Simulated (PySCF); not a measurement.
**C4: relaxation and vibrations of the singlet**

Aim: relax C4 as a singlet from a square start, check by its vibrations whether the end is a minimum, and collect its spectrum and constants.

Program: PySCF 2.14.0. Level of theory: PBE0, basis C def2-TZVP, no relativity, density fitting. These are calculated values, not measurements.

## 1. The system as given

4 atoms, charge 0, spin multiplicity 1.

Bond lengths: C1–C2 1.500 Å, C1–C4 1.500 Å, C2–C3 1.500 Å, C3–C4 1.500 Å. Angles: C2–C1–C4 90.0°, C1–C2–C3 90.0°, C2–C3–C4 90.0°, C1–C4–C3 90.0°.

Coordinates in bohr (charge 0 multiplicity 1):
```
C     1.4173    1.4173    0.0000
C    -1.4173    1.4173    0.0000
C    -1.4173   -1.4173    0.0000
C     1.4173   -1.4173    0.0000
```

## 2. The SCF at the typed geometry

One driver script runs all steps and calls PySCF; scf.py shows how it sets up the SCF of each step. The optimiser is the driver's own. After this first run the driver tries any further starts and a stability analysis.

Input file scf.py:

```python
from pyscf import gto, scf, dft
mol = gto.M(atom='''
C      0.750000     0.750000     0.000000
C     -0.750000     0.750000     0.000000
C     -0.750000    -0.750000     0.000000
C      0.750000    -0.750000     0.000000''',
    basis={'C': 'def2-TZVP'},
    charge=0, spin=0)
mf = dft.RKS(mol, xc='PBE0')
mf.grids.atom_grid = (50, 194)
aux = {'C': 'def2-universal-JKFIT'}
mf = mf.density_fit(auxbasis=aux)
mf.conv_tol = 1e-08
mf.diis_space = 10
mf.max_cycle = 60
mf.init_guess = 'minao'
mf.verbose = 4
mf.kernel()
```

Launch:

```bash
$ OMP_NUM_THREADS=2 python axn.py task.json out
```

The program printed:

```text
init E= -152.196988739533
cycle= 1 E= -151.795053401464  delta_E= 0.402  |g|= 0.203  |ddm|= 1.95
  HOMO = -0.262263757729485  LUMO = -0.200819604908332  gap/eV = 1.67198
cycle= 2 E= -151.800360355447  delta_E= -0.00531  |g|= 0.157  |ddm|= 0.518
  HOMO = -0.238932861918638  LUMO = -0.176291258828392  gap/eV = 1.70456
cycle= 3 E= -151.805429636431  delta_E= -0.00507  |g|= 0.0716  |ddm|= 0.227
  HOMO = -0.237967087416152  LUMO = -0.175276106372612  gap/eV = 1.70591
cycle= 4 E= -151.806560152963  delta_E= -0.00113  |g|= 0.0391  |ddm|= 0.113
  HOMO = -0.239470800249588  LUMO = -0.176408640670926  gap/eV = 1.71601
cycle= 5 E= -151.806995290108  delta_E= -0.000435  |g|= 0.00247  |ddm|= 0.035
  HOMO = -0.239664593956437  LUMO = -0.176479691904991  gap/eV = 1.71935
cycle= 6 E= -151.806996994535  delta_E= -1.7e-06  |g|= 0.00157  |ddm|= 0.00341
  HOMO = -0.239650590698375  LUMO = -0.176454581874751  gap/eV = 1.71965
cycle= 7 E= -151.806997631803  delta_E= -6.37e-07  |g|= 0.000866  |ddm|= 0.00161
  HOMO = -0.239642832380941  LUMO = -0.176450904023957  gap/eV = 1.71954
cycle= 8 E= -151.806997915639  delta_E= -2.84e-07  |g|= 4.89e-05  |ddm|= 0.00191
  HOMO = -0.239647624244842  LUMO = -0.176455093829257  gap/eV = 1.71956
cycle= 9 E= -151.80699791655  delta_E= -9.11e-10  |g|= 2.96e-06  |ddm|= 0.000122
  HOMO = -0.239646735390899  LUMO = -0.176453763925476  gap/eV = 1.71957
Extra cycle  E= -151.80699791655  delta_E= -1.42e-13  |g|= 2.9e-06  |ddm|= 6.73e-06
converged SCF energy = -151.80699791655
```

This step, with its further starts and checks, needed 19 s of wall time on 2 threads of Arm Neoverse V1, shared host.

Energies from each starting density:

```
                      start  energy (Eh)
    the minimal-basis guess  -151.806998
a thermally smeared density  -151.782027
      a smeared PBE density  -151.782027
```

The test of internal stability and the other starts found no lower closed-shell solution.

## 3. Relaxing the singlet from the square start

The program finds D4h symmetry in the start, which this walk keeps.

scf.py: that of step 2 with these lines changed.

```diff
@@ -3,2 +3,2 @@
-C      0.750000     0.750000     0.000000
-C     -0.750000     0.750000     0.000000
+C      0.750000     0.750000    -0.000000
+C     -0.750000     0.750000    -0.000000
@@ -16 +15,0 @@
-mf.init_guess = 'minao'
```

The optimiser's trace:

```
step  energy (Eh)  change (kJ/mol)  largest symmetric gradient (Eh/bohr)
   0  -151.806998             0.00                               0.02722
   1  -151.811939           -12.97                               0.00104
   2  -151.811945           -12.99                               0.00014
   3  -151.811945           -12.99                               0.00000
```

The walk took 7 s.

End point (D4h, 3 steps, 13.0 kJ/mol gained): C–C 1.454 Å (×4); C–C–C 90.0° (×4). A gradient of 0.0764 Eh/bohr that breaks the symmetry is left: this electronic state wants a lower symmetry.

## 4. Releasing the symmetry

The geometry is nudged along the force that breaks the symmetry.

The program finds D2h symmetry in the start, which may break. The walk stops when the largest gradient is under 0.0003 Eh/bohr and the energy has settled too.

scf.py: that of step 3 with these lines changed.

```diff
@@ -3,4 +3,4 @@
-C      0.750000     0.750000    -0.000000
-C     -0.750000     0.750000    -0.000000
-C     -0.750000    -0.750000     0.000000
-C      0.750000    -0.750000     0.000000''',
+C      0.776962     0.676962     0.000000
+C     -0.776962     0.676962    -0.000000
+C     -0.776962    -0.676962    -0.000000
+C      0.776962    -0.676962     0.000000''',
```

The optimiser's trace:

```
step  energy (Eh)  change (kJ/mol)  largest gradient (Eh/bohr)
   0  -151.842601             0.00                     0.01152
   1  -151.843189            -1.54                     0.00107
   2  -151.843194            -1.55                     0.00011
   3  -151.843194            -1.55                     0.00008
```

The walk took 6.1 s.

Positions (Å) and forces (eV/Å) along the way:

```
step 0
C    0.777   0.677   0.000   0.592   0.221   0.000
C   -0.777   0.677   0.000  -0.592   0.221   0.000
C   -0.777  -0.677   0.000  -0.592  -0.221   0.000
C    0.777  -0.677   0.000   0.592  -0.221   0.000
step 1
C    0.789   0.679   0.000   0.055   0.011   0.000
C   -0.789   0.679   0.000  -0.054   0.010   0.000
C   -0.789  -0.679   0.000  -0.055  -0.011   0.000
C    0.789  -0.679   0.000   0.054  -0.010   0.000
step 2
C    0.790   0.679   0.000   0.004   0.005   0.000
C   -0.790   0.679   0.000  -0.002   0.004   0.000
C   -0.790  -0.679   0.000  -0.004  -0.005   0.000
C    0.790  -0.679   0.000   0.002  -0.004   0.000
step 3
C    0.790   0.679   0.000   0.003   0.000   0.000
C   -0.790   0.679   0.000   0.003  -0.004   0.000
C   -0.790  -0.679   0.000  -0.003   0.000   0.000
C    0.790  -0.679   0.000  -0.002   0.004   0.000
```

It settles in D2h symmetry, 1.6 kJ/mol below the start, after 3 steps: C–C 1.359 Å (×2), C–C 1.580 Å (×2); C–C–C 90.0° (×4).

## 5. Hessian and properties

The point is checked on the finer grid, and tightened if its gradient asks for it. The Hessian and the dipole derivatives come from central differences of analytic gradients, with steps of 0.02 bohr.

scf.py: that of step 4 with these lines changed.

```diff
@@ -3,4 +3,4 @@
-C      0.776962     0.676962     0.000000
-C     -0.776962     0.676962    -0.000000
-C     -0.776962    -0.676962    -0.000000
-C      0.776962    -0.676962     0.000000''',
+C      0.789735     0.679616    -0.000000
+C     -0.790456     0.678777    -0.000000
+C     -0.789735    -0.679616     0.000000
+C      0.790456    -0.678777     0.000000''',
@@ -10 +10 @@
-mf.grids.atom_grid = (50, 194)
+mf.grids.atom_grid = (75, 302)
@@ -13 +13 @@
-mf.conv_tol = 1e-08
+mf.conv_tol = 1e-10
```

The driver hands on the density of the step before, so the log starts near convergence.

Log of the central SCF (cycles and frontier levels):

```text
init E= -151.84319418097
  HOMO = -0.267275736503535  LUMO = -0.196481524419664  gap/eV = 1.92641
cycle= 1 E= -151.843194180427  delta_E= 5.43e-10  |g|= 4.47e-05  |ddm|= 4.24e-05
  HOMO = -0.26727610532301  LUMO = -0.196481919622681  gap/eV = 1.92641
cycle= 2 E= -151.843194175666  delta_E= 4.76e-09  |g|= 0.000132  |ddm|= 0.000125
  HOMO = -0.267276028204762  LUMO = -0.196481833741661  gap/eV = 1.92641
cycle= 3 E= -151.84319418104  delta_E= -5.37e-09  |g|= 2.83e-06  |ddm|= 9.33e-05
  HOMO = -0.267275970757282  LUMO = -0.196481770463134  gap/eV = 1.92641
cycle= 4 E= -151.843194181042  delta_E= -2.1e-12  |g|= 4.39e-07  |ddm|= 2.08e-06
  HOMO = -0.267275909532991  LUMO = -0.196481703868489  gap/eV = 1.92641
Extra cycle  E= -151.843194181042  delta_E= -1.14e-13  |g|= 8.64e-07  |ddm|= 9.26e-07
converged SCF energy = -151.843194181042
```

The whole step took 44 s.

Geometry: D2h; C–C 1.358 Å (×2), C–C 1.580 Å (×2); C–C–C 90.0° (×4).

Modes, for the most abundant isotopes:

```csv
symmetry,ω (cm⁻¹),IR (km/mol)
b3g,964i,0.0
au,336i,0.0
b2u,780,9.8
ag,980,0.0
b1u,1140,4.9
ag,1540,0.0
```

With 2 modes imaginary (up to 964i cm⁻¹) this point is a saddle.

Constants and moments:

* Dipole moment: 0.00 D
* Highest occupied level: -7.27 eV
* Lowest empty level: -5.35 eV
* Rotational constants: 0.7613, 0.5626, 0.3235 cm⁻¹
* Zero-point energy (real modes): 26.6 kJ/mol
* Principal polarisabilities: 42.9, 53.9, 71.5 bohr³
* Atomisation energy without zero-point energy: 1632 kJ/mol
* Principal traceless quadrupole moments about the centre of mass: -4.69, -0.90, 5.59 D Å

Populations by atom (charges in e):

```tsv
atom	Mulliken	Löwdin	polar tensor	Mayer order to C1
C1	0.00	0.00	0.00	–
C2	0.00	0.00	0.00	1.04
C3	0.00	0.00	0.00	0.44
C4	0.00	0.00	0.00	1.39
```

Mulliken populations on C1: s 3.67, p 2.24, d 0.08, f 0.00.

## 6. Following the imaginary mode

The start is the last point, displaced along its most imaginary mode.

The program finds C2h symmetry in the start, which this walk keeps.

scf.py: that of step 5 with these lines changed.

```diff
@@ -3,4 +3,4 @@
-C      0.789735     0.679616    -0.000000
-C     -0.790456     0.678777    -0.000000
-C     -0.789735    -0.679616     0.000000
-C      0.790456    -0.678777     0.000000''',
+C      0.698778     0.601342    -0.000000
+C     -0.881496     0.756954    -0.000000
+C     -0.698778    -0.601342     0.000000
+C      0.881496    -0.756954     0.000000''',
@@ -10 +10 @@
-mf.grids.atom_grid = (75, 302)
+mf.grids.atom_grid = (50, 194)
@@ -13 +13 @@
-mf.conv_tol = 1e-10
+mf.conv_tol = 1e-08
```

Steps of the walk:

```
step  energy (Eh)  change (kJ/mol)  largest symmetric gradient (Eh/bohr)
   0  -151.877283             0.00                               0.08374
   1  -151.919339          -110.42                               0.07016
   2  -151.933475          -147.53                               0.02387
   3  -151.934602          -150.49                               0.01175
   4  -151.934858          -151.16                               0.00114
   5  -151.934861          -151.17                               0.00005
```

The walk needed 16 s of wall time on 2 threads of Arm Neoverse V1, shared host.

It settles in D2h symmetry, 151.2 kJ/mol below the start, after 5 steps: C–C 1.440 Å (×4), C–C 1.484 Å; C–C–C 59.0° (×4), C–C–C 62.0° (×2), C–C–C 118.0° (×2).

## 7. Vibrations and properties at this point

As before: finer grid, then central differences.

scf.py: that of step 6 with these lines changed.

```diff
@@ -3,4 +3,4 @@
-C      0.698778     0.601342    -0.000000
-C     -0.881496     0.756954    -0.000000
-C     -0.698778    -0.601342     0.000000
-C      0.881496    -0.756954     0.000000''',
+C      0.509047     0.540100    -0.000000
+C     -0.898095     0.846459    -0.000000
+C     -0.509047    -0.540100     0.000000
+C      0.898095    -0.846459     0.000000''',
@@ -10 +10 @@
-mf.grids.atom_grid = (50, 194)
+mf.grids.atom_grid = (75, 302)
@@ -13 +13 @@
-mf.conv_tol = 1e-08
+mf.conv_tol = 1e-10
```

SCF at the final geometry:

```text
init E= -151.934842357733
  HOMO = -0.319110351029058  LUMO = -0.180494755561202  gap/eV = 3.77192
cycle= 1 E= -151.934842357664  delta_E= 6.85e-11  |g|= 1.84e-05  |ddm|= 1.91e-05
  HOMO = -0.31910993155481  LUMO = -0.180494471878525  gap/eV = 3.77192
cycle= 2 E= -151.934842357333  delta_E= 3.31e-10  |g|= 3.98e-05  |ddm|= 4.05e-05
  HOMO = -0.319110083011768  LUMO = -0.180494570057341  gap/eV = 3.77192
cycle= 3 E= -151.934842357752  delta_E= -4.19e-10  |g|= 2.62e-06  |ddm|= 2.8e-05
  HOMO = -0.319110139515757  LUMO = -0.180494608052417  gap/eV = 3.77192
cycle= 4 E= -151.934842357753  delta_E= -1.19e-12  |g|= 3.43e-07  |ddm|= 1.97e-06
  HOMO = -0.319110171275343  LUMO = -0.180494630660569  gap/eV = 3.77192
Extra cycle  E= -151.934842357753  delta_E= -1.71e-13  |g|= 5.82e-07  |ddm|= 6.68e-07
converged SCF energy = -151.934842357753
```

The whole step took 56 s.

Geometry: D2h; C–C 1.440 Å (×4), C–C 1.484 Å; C–C–C 59.0° (×4), C–C–C 62.0° (×2), C–C–C 118.0° (×2).

Harmonic modes (main isotopes):

```
symmetry  ω (cm⁻¹)  IR (km/mol)
     b3u       299         50.8
     b2u       533         57.3
      ag       985          0.0
     b3g      1077          0.0
      ag      1318          0.0
     b1u      1424          280
```

Every mode is real; the point is a minimum.

Properties at this point:

- Dipole moment: 0.00 D
- Highest occupied level: -8.68 eV
- Lowest empty level: -4.91 eV
- Rotational constants: 1.275, 0.4612, 0.3387 cm⁻¹
- Zero-point energy: 33.7 kJ/mol
- Principal polarisabilities: 27.6, 37.6, 42.5 bohr³
- Atomisation energy without zero-point energy: 1873 kJ/mol
- Principal traceless quadrupole moments about the centre of mass: -6.97, 0.58, 6.40 D Å
- Entropy at 298.15 K and 1 bar: 245.3 J/(mol K)
- Heat capacity Cp at 298.15 K: 49.1 J/(mol K)
- Enthalpy at 298.15 K above 0 K: 11.77 kJ/mol
- Rotational symmetry number: 4

Populations by atom (charges in e):

| atom | Mulliken | Löwdin | polar tensor | Mayer order to C1 |
| --- | --- | --- | --- | --- |
| C1 | 0.02 | -0.03 | -0.32 | – |
| C2,4 | -0.02 | 0.03 | 0.32 | 1.04 |
| C3 | 0.02 | -0.03 | -0.32 | 1.06 |

Mulliken populations on C1: s 3.57, p 2.30, d 0.10, f 0.01.

## 8. The broken-symmetry singlet

A stability analysis found the closed shell of the lowest minimum unstable towards spin polarisation, so the unrestricted solution is followed.

The program finds D2h symmetry in the start, which may break.

scf.py: that of step 7 with these lines changed.

```diff
@@ -9,2 +9,2 @@
-mf = dft.RKS(mol, xc='PBE0')
-mf.grids.atom_grid = (75, 302)
+mf = dft.UKS(mol, xc='PBE0')
+mf.grids.atom_grid = (50, 194)
@@ -13 +13 @@
-mf.conv_tol = 1e-10
+mf.conv_tol = 1e-08
```

Energy and gradient, step by step:

```
step  energy (Eh)  change (kJ/mol)  largest gradient (Eh/bohr)
   0  -151.935480             0.00                     0.00265
   1  -151.935519            -0.10                     0.00051
   2  -151.935520            -0.10                     0.00007
```

The walk took 8.8 s.

It settles in D2h symmetry, 0.1 kJ/mol below the start, after 2 steps: C–C 1.438 Å (×4), C–C 1.490 Å; C–C–C 58.8° (×4), C–C–C 62.4° (×2), C–C–C 117.6° (×2).

## 9. Hessian and properties

As before: finer grid, then central differences.

scf.py: that of step 8 with these lines changed.

```diff
@@ -3,4 +3,4 @@
-C      0.509047     0.540100    -0.000000
-C     -0.898095     0.846459    -0.000000
-C     -0.509047    -0.540100     0.000000
-C      0.898095    -0.846459     0.000000''',
+C      0.510946     0.542106     0.000000
+C     -0.894911     0.843472    -0.000000
+C     -0.510946    -0.542106    -0.000000
+C      0.894911    -0.843472     0.000000''',
@@ -10 +10 @@
-mf.grids.atom_grid = (50, 194)
+mf.grids.atom_grid = (75, 302)
@@ -13 +13 @@
-mf.conv_tol = 1e-08
+mf.conv_tol = 1e-10
```

Log of the central SCF (cycles and frontier levels):

```text
init E= -151.935501826248
[... the frontier-level lines of each cycle are left out ...]
cycle= 1 E= -151.93550182625  delta_E= -1.36e-12  |g|= 7.71e-07  |ddm|= 1.97e-06
Extra cycle  E= -151.93550182625  delta_E= -6.82e-13  |g|= 1.34e-06  |ddm|= 2.06e-06
converged SCF energy = -151.93550182625  <S^2> = 0.23810786  2S+1 = 1.3972943
```

The whole step took 1.8 min.

Geometry: D2h; C–C 1.438 Å (×4), C–C 1.490 Å; C–C–C 58.8° (×4), C–C–C 62.4° (×2), C–C–C 117.6° (×2).

Harmonic modes (main isotopes):

| ω (cm⁻¹) | IR (km/mol) | μ (u) |
| --- | --- | --- |
| 347 | 39.0 | 12.00 |
| 549 | 60.8 | 12.00 |
| 951 | 0.0 | 12.00 |
| 1057 | 0.0 | 12.00 |
| 1317 | 0.0 | 12.00 |
| 1400 | 153 | 12.00 |

No imaginary mode, so this is a minimum.

Here the density breaks the symmetry of the frame, and no labels are given.

Properties at this point:

- Dipole moment: 0.00 D
- Highest occupied level: -8.67 eV
- Lowest empty level: -4.72 eV
- Rotational constants: 1.266, 0.4645, 0.3398 cm⁻¹
- Zero-point energy: 33.6 kJ/mol
- Principal polarisabilities: 27.0, 37.7, 51.4 bohr³
- Atomisation energy without zero-point energy: 1875 kJ/mol
- Principal traceless quadrupole moments about the centre of mass: -6.37, 0.44, 5.93 D Å
- Entropy at 298.15 K and 1 bar: 244.2 J/(mol K)
- Heat capacity Cp at 298.15 K: 48.8 J/(mol K)
- Enthalpy at 298.15 K above 0 K: 11.61 kJ/mol
- Rotational symmetry number: 4
- Spin squared ⟨S²⟩: 0.238

Populations by atom (charges in e):

| atom | Mulliken | Löwdin | polar tensor | spin (Mulliken) | Mayer order to C1 |
| --- | --- | --- | --- | --- | --- |
| C1 | 0.02 | -0.03 | -0.26 | 0.00 | – |
| C2,4 | -0.02 | 0.03 | 0.26 | 0.00 | 1.05 |
| C3 | 0.02 | -0.03 | -0.26 | 0.00 | 1.06 |

Outer orbital energies (eV). α occupied: -29.15, -21.34, -16.07, -13.20, -12.15, -11.83, -8.78, -8.67; empty: -4.72, -2.72, -1.06, 0.76. β occupied: -29.15, -21.34, -16.07, -13.20, -12.15, -11.83, -8.78, -8.67; empty: -4.72, -2.72, -1.06, 0.76.

Mulliken populations on C1: s 3.56, p 2.30, d 0.10, f 0.01.

## 10. The points found, side by side

| spin | group | bonds | imaginary modes (cm⁻¹) | ΔE (kJ/mol) | with zero-point energy |
| --- | --- | --- | --- | --- | --- |
| broken-symmetry (Ms = 0) | D2h (density of lower symmetry) | C–C 1.438 Å (×4), C–C 1.490 Å | none | 0.0 | 0.0 |
| singlet | D2h | C–C 1.440 Å (×4), C–C 1.484 Å | none | 1.7 | 1.8 |
| singlet | D2h | C–C 1.358 Å (×2), C–C 1.580 Å (×2) | 964i, 336i | 242.4 | – |

## 11. Outcome

```
                                          quantity                                                                                 value
                                           minimum                                                         broken-symmetry (Ms = 0), D2h
                                          geometry  C–C 1.438 Å (×4), C–C 1.490 Å; C–C–C 58.8° (×4), C–C–C 62.4° (×2), C–C–C 117.6° (×2)
                                wavenumbers (cm⁻¹)                                                       347, 549, 951, 1057, 1317, 1400
                                     dipole moment                                                                                0.00 D
highest occupied, lowest empty level (either spin)                                                                       -8.67, -4.72 eV
                         polar-tensor charge of C1                                                                               -0.26 e
                                 zero-point energy                                                                           33.6 kJ/mol
                               entropy at 298.15 K                                                                       244.2 J/(mol K)
         atomisation energy (no zero-point energy)                                                                           1875 kJ/mol
                                              ⟨S²⟩                                                                                 0.238
```

What this shows: From D4h at the start the molecule goes to a D2h minimum, after a stop at a second-order saddle point 242.4 kJ/mol higher, from which it was pushed off along an imaginary mode. The strongest infrared band lies at 1400 cm⁻¹. Other starts or spin states, not run here, may lie lower. The determinant is spin-contaminated (⟨S²⟩ = 0.24, pure value 0.00). The SCF density has lower symmetry than the nuclear frame.

The search up to here needed 4.6 min of wall time on 2 threads of Arm Neoverse V1, shared host.
